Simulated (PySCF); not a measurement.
Isomers of C4H11P, one conformer each. Level of theory: core-valence-separated Tamm–Dancoff BHandHLYP/aug-pcX-1 (pcseg-1 on H, def2-SVPD on P) in PySCF, non-relativistic, gas phase, PBE0-D3(BJ)/def2-SVP geometry. No empirical shift is added; at this level the pattern usually sits a few eV under experiment.

P. `C=P(C)(C)C`
Q. `P(CC)CC`

Main lines, eV (oscillator strength):
1. C K: 285.4 (0.015), 285.6 (0.017), 285.9 (0.074), 286.1 (0.059), 286.2 (0.050)
2. C K: 284.2 (0.009), 284.7 (0.031), 284.8 (0.019), 285.0 (0.008), 285.4 (0.012)
Listed: the first five lines at most of each edge with a tenth or more of its strongest line's intensity; roots within 0.03 eV on the same or equivalent atoms are summed. Only the lowest roots were sought, and the top ones are left out.

Question: Which spectrum belongs to which isomer?

Answer: 1 = Q, 2 = P.
- P: first C line listed at 284.2 eV, hole on the carbon bonded to P and 2 H.
- Q: first C line listed at 285.4 eV, hole on the methyl carbon.

Question: What are the ground-state energies of the isomers at BHandHLYP/aug-pcX-1 (pcseg-1 on H, def2-SVPD on P), relative to the lowest?

Answer: P 113.3, Q 0.0 kJ/mol (electronic energies on these geometries, no dispersion or zero-point terms).

Time and hardware: of two timed runs behind this (inputs of 16 atoms), the shorter needed 7.8 s of wall time and the longer 12 s, on one thread of AMD EPYC 9R45 or Arm Neoverse V1. The hosts were shared with other jobs, which can slow a run.
